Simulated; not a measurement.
BFH₄Si (`B[SiH2]F`). Charge 0, multiplicity 1.

```xyz
7

B    -0.363    0.900    0.712
Si    0.241   -0.594   -0.472
F     1.241   -0.126   -1.640
H    -0.022    2.037    0.582
H    -1.114    0.641    1.608
H    -0.935   -1.234   -1.125
H     0.953   -1.624    0.335
```

Task: List the harmonic frequencies (cm⁻¹, unscaled) at PBE0-D4/def2-TZVP. (Best estimate.)

Result: The calculation gave: 175, 205, 386, 573, 655, 750, 852, 912, 922, 923, 1164, 2202, 2204, 2589, 2679.

Task: Is this a minimum?

Result: Yes, all 15 modes are real.

Task: Give the ideal-gas thermochemistry at 298.15 K and 1 bar (rigid rotor, harmonic oscillator; point group Cs, symmetry number 1).

Result: Zero-point energy 102.8 kJ/mol; H(298) − E = 118.3 kJ/mol; entropy 289.1 J/(mol·K), of which translation 160.3, rotation 98.7, vibration 30.1; G(298) − E = 32.1 kJ/mol.

Wall times of runs on this molecule (7 atoms): PBE0-D4/def2-TZVP relaxation, 6.5 s; PBE0-D4/def2-TZVP vibrational analysis, 31 s. They ran on 2 threads of Intel Xeon Platinum 8488C. The hosts were shared with other jobs. The program was a development build.
